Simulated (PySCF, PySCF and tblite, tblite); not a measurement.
**C₅H₈: conformers and averaged spectra**

Which conformers does C₅H₈ (`C=CC1CC1`) populate, and what do their averaged NMR parameters look like?

Programs: PySCF 2.14.0 with density-fitted response routines of our own, and tblite 0.8.0. All values are computed, except where a source is named. Atoms count from 0 throughout.

### Step 1. The starting structure

13 atoms, charge 0, multiplicity 1; geometry from: MMFF94s geometry.

Bonds of the start (Å): C0–C1 1.33, C0–H5 1.09, C0–H6 1.09, C1–C2 1.47, C1–H7 1.09, C2–C3 1.49, C2–C4 1.50, C2–H8 1.09, C3–C4 1.50, C3–H10 1.08, C3–H9 1.10, C4–H11 1.08, C4–H12 1.08.

### Step 2. GFN2-xTB relaxation, conformer 1

Job settings and geometry (Å):

```
{"job": {"xc": "GFN2-xTB", "basis": "xTB", "kind": "relax"}, "charge": 0, "multiplicity": 1}
C     -2.112100     0.064000     0.196900
C     -1.010400    -0.565900    -0.191000
C      0.253100     0.067500    -0.591500
C      1.547600    -0.503600    -0.125500
C      1.067000     0.797800     0.441500
H     -3.014300    -0.487000     0.480800
H     -2.164300     1.153800     0.227400
H     -1.016800    -1.654300    -0.197600
H      0.233000     0.477400    -1.599600
H      1.528800    -1.372100     0.547700
H      2.385800    -0.498400    -0.803200
H      0.721700     0.817900     1.464200
H      1.576400     1.703200     0.132200
```

The run is started by

```sh
$ OMP_NUM_THREADS=1 python ens_run.py task.json out
```

One launch serves the whole session.

Log:

```text
step      E/eV     max force
  0    -400.49728    0.958
  1    -400.51851    0.318
  2    -400.52291    0.205
  3    -400.52491    0.219
  4    -400.52625    0.113
  5    -400.52761    0.076
  6    -400.52800    0.061
  7    -400.52838    0.064
  8    -400.52869    0.057
  9    -400.52896    0.044
 10    -400.52917    0.036
 11    -400.52917    0.036
 12    -400.52926    0.028
 13    -400.52946    0.038
 14    -400.52951    0.037
 15    -400.52960    0.031
 16    -400.52974    0.031
 17    -400.52978    0.028
 18    -400.52987    0.024
 19    -400.52993    0.026
 20    -400.53002    0.026
 21    -400.53009    0.019
 22    -400.53014    0.018
 23    -400.53017    0.018
 24    -400.53020    0.019
 25    -400.53023    0.012
 26    -400.53025    0.015
 27    -400.53029    0.017
 28    -400.53032    0.020
 29    -400.53037    0.020
 30    -400.53041    0.014
 31    -400.53044    0.013
 32    -400.53046    0.012
 33    -400.53047    0.011
 34    -400.53048    0.008
 35    -400.53049    0.008
 36    -400.53050    0.008
 37    -400.53050    0.009
 38    -400.53051    0.009
 39    -400.53053    0.016
 40    -400.53055    0.023
 41    -400.53060    0.025
 42    -400.53066    0.021
 43    -400.53074    0.029
 44    -400.53085    0.037
 45    -400.53104    0.048
 46    -400.53133    0.069
 47    -400.53183    0.083
 48    -400.53283    0.106
 49    -400.53424    0.151
 50    -400.53409    0.195
 51    -400.53332    0.459
 52    -400.53853    0.150
 53    -400.54113    0.106
 54    -400.54541    0.227
 55    -400.54939    0.319
 56    -400.56250    0.406
 57    -400.56868    0.274
 58    -400.57866    0.513
 59    -400.59080    0.286
 60    -400.60313    0.420
 61    -400.61099    0.289
 62    -400.62129    0.389
 63    -400.62928    0.225
 64    -400.63411    0.185
 65    -400.63779    0.148
 66    -400.64138    0.150
 67    -400.64498    0.171
 68    -400.65167    0.159
 69    -400.65678    0.181
 70    -400.65900    0.262
 71    -400.65975    0.159
 72    -400.66136    0.122
 73    -400.66199    0.106
 74    -400.66267    0.084
 75    -400.66306    0.042
 76    -400.66325    0.031
 77    -400.66336    0.039
 78    -400.66346    0.026
 79    -400.66354    0.022
 80    -400.66359    0.016
 81    -400.66363    0.014
 82    -400.66366    0.012
 83    -400.66368    0.010
 84    -400.66369    0.007
 85    -400.66370    0.009
 86    -400.66370    0.006
 87    -400.66370    0.004
```

Gain 0.166 eV; displacement 0.71 Å root mean square.

**GFN2-xTB relaxation, conformer 2**

Job settings and geometry (Å):

```
{"job": {"xc": "GFN2-xTB", "basis": "xTB", "kind": "relax"}, "charge": 0, "multiplicity": 1}
C      1.651800     0.302900     1.172400
C      1.218600    -0.361700     0.082400
C     -0.121700    -0.455200    -0.466900
C     -1.056400     0.743000    -0.432400
C     -1.336600    -0.469500     0.440100
H      2.680700     0.276100     1.470500
H      0.965500     0.898500     1.776300
H      1.986400    -0.925700    -0.449000
H     -0.184200    -1.075500    -1.360100
H     -0.734300     1.644600     0.069900
H     -1.699800     0.906600    -1.282800
H     -1.203700    -0.377700     1.505300
H     -2.170700    -1.105900     0.163700
```

Log:

```text
step      E/eV     max force
  0    -400.53872    2.004
  1    -400.57595    1.252
  2    -400.59312    0.245
  3    -400.59707    0.149
  4    -400.59937    0.103
  5    -400.60052    0.072
  6    -400.60128    0.062
  7    -400.60183    0.069
  8    -400.60231    0.074
  9    -400.60285    0.065
 10    -400.60339    0.072
 11    -400.60386    0.061
 12    -400.60425    0.060
 13    -400.60462    0.064
 14    -400.60508    0.060
 15    -400.60564    0.065
 16    -400.60614    0.053
 17    -400.60646    0.044
 18    -400.60664    0.035
 19    -400.60664    0.035
 20    -400.60672    0.030
 21    -400.60687    0.030
 22    -400.60691    0.023
 23    -400.60697    0.029
 24    -400.60703    0.016
 25    -400.60705    0.016
 26    -400.60710    0.019
 27    -400.60712    0.018
 28    -400.60713    0.007
 29    -400.60714    0.009
 30    -400.60715    0.010
 31    -400.60716    0.009
 32    -400.60716    0.006
 33    -400.60716    0.006
 34    -400.60717    0.009
 35    -400.60718    0.010
 36    -400.60718    0.007
 37    -400.60718    0.005
 38    -400.60719    0.007
 39    -400.60719    0.009
 40    -400.60719    0.006
 41    -400.60720    0.004
```

Relaxing gained 0.068 eV and moved the atoms by 0.04 Å on average (rms).

### Step 3. DFT optimisation, conformer 1: PBE0-D3(BJ)/def2-SVP

Job settings and geometry (Å):

```
{"job": {"kind": "geom", "xc": "PBE0", "basis": "def2-SVP", "d3": "d3bj", "grid": 1, "maxiter": 40}, "charge": 0, "multiplicity": 1}
C     -2.248711    -0.101473    -0.189189
C     -1.021050    -0.325824     0.248905
C      0.186721     0.288132    -0.318463
C      1.468223    -0.504479    -0.364599
C      1.338091     0.634115     0.590806
H     -3.107978    -0.572176     0.256006
H     -2.442104     0.564284    -1.014188
H     -0.853787    -0.999729     1.079670
H     -0.002711     0.960970    -1.146076
H      1.452690    -1.508269     0.032441
H      2.106487    -0.387412    -1.226998
H      1.234271     0.409601     1.641607
H      1.885471     1.542746     0.392349
```

Log:

```text
step   0  E = -194.91948032  max force = 0.010160
step   1  E = -194.92093345  max force = 0.001873
step   2  E = -194.92094590  max force = 0.000339
optimisation converged
```

Run time: 15 s. Hardware: 1 thread of Intel Xeon Platinum 8259CL at 2.50GHz, shared host; peak memory 0.45 GiB.

Relaxing gained 0.040 eV and moved the atoms by 0.02 Å on average (rms).

### Step 4. DFT optimisation, conformer 2: PBE0-D3(BJ)/def2-SVP

Job settings and geometry (Å):

```
{"job": {"kind": "geom", "xc": "PBE0", "basis": "def2-SVP", "d3": "d3bj", "grid": 1, "maxiter": 40}, "charge": 0, "multiplicity": 1}
C      1.604959     0.303799     1.154850
C      1.241002    -0.377575     0.080288
C     -0.124506    -0.455478    -0.472041
C     -1.049346     0.734336    -0.410310
C     -1.325573    -0.457710     0.440193
H      2.625093     0.312658     1.497348
H      0.907415     0.881196     1.738411
H      1.984962    -0.940960    -0.468388
H     -0.200952    -1.071050    -1.359961
H     -0.677284     1.629113     0.064314
H     -1.689427     0.924083    -1.258792
H     -1.143945    -0.385410     1.501366
H     -2.156785    -1.096516     0.182091
```

Log:

```text
step   0  E = -194.91636202  max force = 0.011572
step   1  E = -194.91788691  max force = 0.002157
step   2  E = -194.91789714  max force = 0.000414
optimisation converged
```

Run time: 15 s. Hardware: 1 thread of Intel Xeon Platinum 8259CL at 2.50GHz, shared host; peak memory 0.46 GiB.

Relaxing gained 0.042 eV and moved the atoms by 0.02 Å on average (rms).

### Step 5. Shieldings, conformer 1: PBE0/pcSseg-1 in chloroform

Job settings and geometry (Å):

```
{"job": {"xc": "PBE0", "basis": "pcSseg-1", "solvent": "chloroform", "kind": "nmr", "pop": true}, "charge": 0, "multiplicity": 1}
C     -2.282131    -0.099367    -0.149842
C     -1.038984    -0.320573     0.284319
C      0.180298     0.286158    -0.277513
C      1.462161    -0.509313    -0.325196
C      1.336463     0.629334     0.630065
H     -3.140405    -0.587253     0.317765
H     -2.483961     0.576442    -0.987038
H     -0.882013    -1.006670     1.127712
H      0.005601     0.969118    -1.115327
H      1.438586    -1.527120     0.074732
H      2.100612    -0.390482    -1.204406
H      1.225048     0.403672     1.694534
H      1.886520     1.551445     0.425271
```

Log:

```text
coarse grid: 10392 points
cycle   1  E = -194.9661492198  dE =  5.513e-01  |g| = 3.267e-01  |ddm| = 3.074e+00
cycle   2  E = -194.9687970851  dE = -2.648e-03  |g| = 3.268e-01  |ddm| = 5.593e-01
cycle   3  E = -194.9971980109  dE = -2.840e-02  |g| = 2.169e-02  |ddm| = 2.805e-01
cycle   4  E = -194.9972547205  dE = -5.671e-05  |g| = 1.405e-02  |ddm| = 2.994e-02
cycle   5  E = -194.9973001777  dE = -4.546e-05  |g| = 3.600e-03  |ddm| = 1.377e-02
cycle   6  E = -194.9973031451  dE = -2.967e-06  |g| = 1.327e-03  |ddm| = 3.304e-03
final grid: 99016 points
cycle   7  E = -195.0282375289  dE = -2.617e-05  |g| = 7.008e-03  |ddm| = 2.516e-02
cycle   8  E = -195.0282356566  dE =  1.872e-06  |g| = 7.650e-03  |ddm| = 1.175e-02
cycle   9  E = -195.0282505688  dE = -1.491e-05  |g| = 4.564e-04  |ddm| = 5.975e-03
cycle  10  E = -195.0282506146  dE = -4.574e-08  |g| = 1.548e-04  |ddm| = 4.510e-04
cycle  11  E = -195.0282506200  dE = -5.424e-09  |g| = 4.930e-05  |ddm| = 1.474e-04
cycle  12  E = -195.0282506205  dE = -5.504e-10  |g| = 1.458e-05  |ddm| = 4.886e-05
converged SCF energy = -195.0282506205

GIAO shielding tensors (ppm)
atom      isotropic    diamagn.    paramagn.     s11        s22        s33       span
  0 C       66.157     254.252    -188.095    -49.399     89.288    158.582    207.982
  1 C       30.706     254.004    -223.297    -92.543     46.101    138.561    231.103
  2 C      166.471     248.679     -82.208    128.533    150.686    220.194     91.661
  3 C      176.030     252.696     -76.666    146.507    174.930    206.654     60.147
  4 C      176.014     252.865     -76.850    146.485    174.909    206.650     60.166
  5 H       26.000      28.729      -2.728     22.712     24.989     30.300      7.588
  6 H       25.743      30.728      -4.985     22.140     25.066     30.024      7.884
  7 H       25.906      31.422      -5.516     23.557     24.000     30.161      6.605
  8 H       29.958      32.246      -2.288     23.686     28.257     37.933     14.247
  9 H       30.862      30.880      -0.017     25.383     27.823     39.381     13.998
 10 H       30.433      30.268       0.165     24.872     26.430     39.996     15.123
 11 H       30.861      30.878      -0.017     25.379     27.822     39.381     14.003
 12 H       30.430      30.259       0.171     24.869     26.429     39.993     15.124
```

It took 13 s on 1 thread of Intel Xeon Platinum 8259CL at 2.50GHz, shared host; peak memory 0.66 GiB.

In short: HOMO -6.90 eV, LUMO 0.41 eV; dipole 0.69 D.

### Step 6. Shieldings, conformer 2: PBE0/pcSseg-1 in chloroform

Job settings and geometry (Å):

```
{"job": {"xc": "PBE0", "basis": "pcSseg-1", "solvent": "chloroform", "kind": "nmr", "pop": false}, "charge": 0, "multiplicity": 1}
C      1.564971     0.339696     1.109636
C      1.190910    -0.345263     0.025158
C     -0.179299    -0.430180    -0.537132
C     -1.118614     0.750633    -0.478068
C     -1.389885    -0.446208     0.365473
H      2.604953     0.337849     1.443409
H      0.858622     0.926803     1.706506
H      1.955475    -0.909270    -0.520966
H     -0.255148    -1.047381    -1.436597
H     -0.735669     1.653211     0.006956
H     -1.759373     0.940341    -1.343443
H     -1.196370    -0.379432     1.440023
H     -2.222560    -1.101699     0.096378
```

Log:

```text
coarse grid: 10392 points
cycle   1  E = -194.9620887779  dE =  5.499e-01  |g| = 3.291e-01  |ddm| = 3.077e+00
cycle   2  E = -194.9622897693  dE = -2.010e-04  |g| = 3.438e-01  |ddm| = 5.786e-01
cycle   3  E = -194.9932835221  dE = -3.099e-02  |g| = 2.456e-02  |ddm| = 3.002e-01
cycle   4  E = -194.9933735551  dE = -9.003e-05  |g| = 1.349e-02  |ddm| = 3.246e-02
cycle   5  E = -194.9934163684  dE = -4.281e-05  |g| = 3.358e-03  |ddm| = 1.267e-02
cycle   6  E = -194.9934190573  dE = -2.689e-06  |g| = 5.917e-04  |ddm| = 3.058e-03
final grid: 99016 points
cycle   7  E = -195.0246174097  dE = -3.313e-05  |g| = 7.270e-03  |ddm| = 2.867e-02
cycle   8  E = -195.0246135626  dE =  3.847e-06  |g| = 8.335e-03  |ddm| = 1.328e-02
cycle   9  E = -195.0246315415  dE = -1.798e-05  |g| = 8.924e-04  |ddm| = 7.210e-03
cycle  10  E = -195.0246317259  dE = -1.845e-07  |g| = 2.660e-04  |ddm| = 8.279e-04
cycle  11  E = -195.0246317431  dE = -1.717e-08  |g| = 6.502e-05  |ddm| = 2.338e-04
cycle  12  E = -195.0246317440  dE = -9.293e-10  |g| = 1.973e-05  |ddm| = 6.170e-05
converged SCF energy = -195.0246317440

GIAO shielding tensors (ppm)
atom      isotropic    diamagn.    paramagn.     s11        s22        s33       span
  0 C       70.953     256.687    -185.733    -46.627     85.612    173.876    220.503
  1 C       31.622     252.732    -221.110    -93.123     31.776    156.213    249.336
  2 C      172.908     250.629     -77.721    134.737    163.331    220.656     85.919
  3 C      168.794     252.089     -83.295    136.788    168.637    200.955     64.167
  4 C      168.634     252.559     -83.925    136.346    168.639    200.917     64.570
  5 H       26.122      28.745      -2.623     23.663     24.949     29.755      6.092
  6 H       26.382      32.151      -5.768     22.659     24.784     31.705      9.046
  7 H       24.441      30.336      -5.895     22.798     23.640     26.886      4.089
  8 H       30.158      31.464      -1.306     23.199     27.742     39.532     16.333
  9 H       30.714      31.430      -0.716     25.454     28.628     38.059     12.605
 10 H       30.251      30.060       0.191     24.622     26.136     39.994     15.372
 11 H       30.721      31.401      -0.680     25.461     28.640     38.061     12.599
 12 H       30.247      30.044       0.204     24.624     26.132     39.986     15.362
```

Wall time 11 s (1 thread of Intel Xeon Platinum 8259CL at 2.50GHz, shared host); peak memory 0.7 GiB.

In short: HOMO -6.89 eV, LUMO 0.22 eV; dipole 0.65 D.

(Continued in part 2 of 2.)
